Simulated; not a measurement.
# One shape, several levels: C3H6O2 (ethyl formate)

Aim: a comparison of 3 runs (BHLYP/6-31G*, PBE-QIDH/6-31G*, RPA@PBE/6-31G*) of C3H6O2 (ethyl formate). 

The calculation is run with an electronic-structure code.

47 further runs of the same task are left out: 47 set aside as unsound or not needed.

**1. The system as given**

C3H6O2 has 11 atoms, charge 0, and is taken as a singlet. SMILES: `CCOC=O`. The O3–C4 distance was set to 1.728 Å, away from the relaxed value.

Bond lengths: C1–C2 1.508 Å, C2–O3 1.438 Å, C4–O5 1.197 Å, C1–H6 1.092 Å, C1–H7 1.091 Å, C1–H8 1.092 Å, C2–H9 1.091 Å, C2–H10 1.090 Å, C4–H11 1.100 Å. Some angles: C1–C2–O3 111.3°, C1–C2–H9 111.3°, C1–C2–H10 111.5°, O3–C2–H9 108.7°, O3–C2–H10 104.4°, C2–C1–H6 109.6°, C2–C1–H7 110.8°, C2–C1–H8 110.9°, O5–C4–H11 124.6°, H9–C2–H10 109.3°. A long bond or contact: O3–C4 1.728 Å.

**2. A single-point energy at BHLYP/6-31G(d) (spherical functions) (run 1)**

Contents of in.yaml:

```yaml
crystal:
  periodic: [false, false, false]
  atoms:
    - symbol: C
      position_ang: [-0.463918, -0.306986, 1.523162]
    - symbol: C
      position_ang: [-0.003618, 0.882014, 0.716962]
    - symbol: O
      position_ang: [-0.655118, 0.929414, -0.564238]
    - symbol: C
      position_ang: [0.057300, -0.014800, -1.824100]
    - symbol: O
      position_ang: [1.038300, -0.694200, -1.733000]
    - symbol: H
      position_ang: [-0.007818, -0.276686, 2.515362]
    - symbol: H
      position_ang: [-0.169118, -1.239986, 1.041362]
    - symbol: H
      position_ang: [-1.548718, -0.297386, 1.645062]
    - symbol: H
      position_ang: [1.076082, 0.860214, 0.560762]
    - symbol: H
      position_ang: [-0.279118, 1.821514, 1.196562]
    - symbol: H
      position_ang: [-0.534200, 0.107100, -2.743600]
basis:
  gaussian:
    orbitals: 6-31G_st_-spherical.json
accuracy: high
hamiltonian:
  xc: {name: BHLYP}
output:
  orbitals: {seedname: orbitals}
```

The basis set 6-31G* is read from a file made from the Basis Set Exchange's data (not shown).

Started as:

```
$ dft run in.yaml --threads 1 --pin off --max-ram 3480MiB --events-out events.jsonl --progress --plain --runs-dir runs
```

Standard output:

```text
Warning: RAYON_NUM_THREADS=1 ignored (pool sized by the plan → 1); use --threads N
Functional definition: BHLYP
  name "BHLYP"
  parameter a = 0.5
  exchange = (1 - a)*b88_x + a*exact_x
  correlation = lyp_c
1997 factors; integrals over basis functions are off by at most 3.1e-9 eV
mean field evaluation 1: about -7291.6642 eV, gradient 5.1e1 eV
mean field evaluation 2: about -7288.5456 eV, gradient 6.7e1 eV
mean field evaluation 4: about -7296.9353 eV, gradient 2.5e0 eV
mean field evaluation 8: about -7297.0041 eV, gradient 1.3e-1 eV
mean field evaluation 16: about -7297.0042 eV, gradient 5.4e-5 eV
mean field -7297.00420903 eV, -268.1599585946 hartree, gradient 8.6e-8 eV, S^2 0.000000; 0 other end points of the search recorded, 0 dependent functions left out
reference -7297.00423163 eV, -268.1599594252 hartree; 20, 20 occupied and 62, 62 virtual orbitals, 1997 factors
Total energy: -7297.00423163 eV, -268.1599594252 hartree
```

It took 7.8 s on 1 thread of Arm Neoverse V1, shared host; peak memory 0.27 GiB.

**3. The energy at PBE-QIDH/6-31G(d) (spherical functions) (run 2)**

Contents of molecule.yaml:

```yaml
crystal:
  periodic: [false, false, false]
  atoms:
    - {symbol: C, position_ang: [-0.463918, -0.306986, 1.523162]}
    - {symbol: C, position_ang: [-0.003618, 0.882014, 0.716962]}
    - {symbol: O, position_ang: [-0.655118, 0.929414, -0.564238]}
    - {symbol: C, position_ang: [0.057300, -0.014800, -1.824100]}
    - {symbol: O, position_ang: [1.038300, -0.694200, -1.733000]}
    - {symbol: H, position_ang: [-0.007818, -0.276686, 2.515362]}
    - {symbol: H, position_ang: [-0.169118, -1.239986, 1.041362]}
    - {symbol: H, position_ang: [-1.548718, -0.297386, 1.645062]}
    - {symbol: H, position_ang: [1.076082, 0.860214, 0.560762]}
    - {symbol: H, position_ang: [-0.279118, 1.821514, 1.196562]}
    - {symbol: H, position_ang: [-0.534200, 0.107100, -2.743600]}
basis:
  gaussian: {orbitals: 6-31G_st_-spherical.json}
hamiltonian: {xc: {name: PBE-QIDH}}
correlation: {frozen_orbitals: {C: 1, H: 0, O: 1}}
accuracy: high
output: {orbitals: {seedname: orbitals}}
```

The basis set 6-31G* is read from a file made from the Basis Set Exchange's data (not shown).

Started as:

```
$ dft run molecule.yaml --threads 1 --pin off --max-ram 3480MiB --events-out events.jsonl --progress --plain --runs-dir runs
```

Standard output, cut to the lines that bear on the results:

```text
Warning: RAYON_NUM_THREADS=1 ignored (pool sized by the plan → 1); use --threads N
Functional definition: PBE-QIDH
  name "PBE-QIDH"
[...]
1997 factors; integrals over basis functions are off by at most 3.1e-9 eV
[...]
mean field -7281.79675348 eV, -267.6010949112 hartree, gradient 5.1e-8 eV, S^2 0.000000; 0 other end points of the search recorded, 0 dependent functions left out
5 core orbitals not correlated: weight in the atoms' cores, before any rotation towards them, 1.000 or more for the frozen orbitals, at most 0.000 for the correlated occupied ones
reference -7281.79675415 eV, -267.6010949359 hartree; 15, 15 occupied and 62, 62 virtual orbitals, 1997 factors
second order -23.53744446 eV of doubles, -0.00000000 eV of singles
Total energy: -7289.64256897 eV, -267.8894233124 hartree
```

It took 11 s on 1 thread of Arm Neoverse V1, shared host; peak memory 0.27 GiB.

**4. The energy at RPA@PBE/6-31G(d) (spherical functions) (run 3)**

in.yaml, as its differences from that of step 2:

```diff
@@ -28,6 +28,10 @@
     orbitals: 6-31G_st_-spherical.json
+correlation:
+  method: rpa
+  frozen_orbitals: {C: 1, H: 0, O: 1}
+hamiltonian:
+  xc: pbe
+magnetization:
+  spin_polarized: false
+  initial_magnetization: 0
 accuracy: high
-hamiltonian:
-  xc: {name: BHLYP}
-output:
-  orbitals: {seedname: orbitals}
```

The basis set 6-31G* is read from a file made from the Basis Set Exchange's data (not shown).

Started as:

```
$ dft run in.yaml --threads 1 --pin off --max-ram 3480MiB --events-out events.jsonl --progress --plain --runs-dir runs
```

Standard output, cut to the lines that bear on the results:

```text
Warning: RAYON_NUM_THREADS=1 ignored (pool sized by the plan → 1); use --threads N
Functional definition: PBE
  name "PBE"
[...]
1997 factors; integrals over basis functions are off by at most 3.1e-9 eV
[...]
mean field -7293.00076929 eV, -268.0128348979 hartree, gradient 4.2e-8 eV, S^2 0.000000; 2 other end points of the search recorded, 0 dependent functions left out
5 core orbitals not correlated: weight in the atoms' cores, before any rotation towards them, 1.000 or more for the frozen orbitals, at most 0.000 for the correlated occupied ones
reference -7257.18422770 eV, -266.6966012719 hartree; 15, 15 occupied and 62, 62 virtual orbitals, 1997 factors
Total energy: -7289.11983403 eV, -267.8702131578 hartree
```

Run time: 12 s. Hardware: 1 thread of Arm Neoverse V1, shared host; peak memory 0.31 GiB.

**5. Overview of the runs**

```csv
run,level,frozen core orbitals,energy (Eh),HOMO energy (eV),LUMO energy (eV),HOMO–LUMO gap (eV),wall time
1,BHLYP/6-31G* (spherical functions),–,-268.159959,-9.17,0.41,9.59,7.8 s
2,PBE-QIDH/6-31G* (spherical functions),5,-267.889423,-10.32,1.49,11.81,11 s
3,RPA@PBE/6-31G* (spherical functions),5,-267.870213,–,–,–,12 s
```

**6. Results**

```
                               quantity          value
                    run 3: total energy  -267.87021 Eh
run 3: RPA correlation energy (valence)    -1173.6 mEh
```

**Reading.** Totals of different functionals can't be ranked against each other. All runs together took 32 s, the longest 12 s.
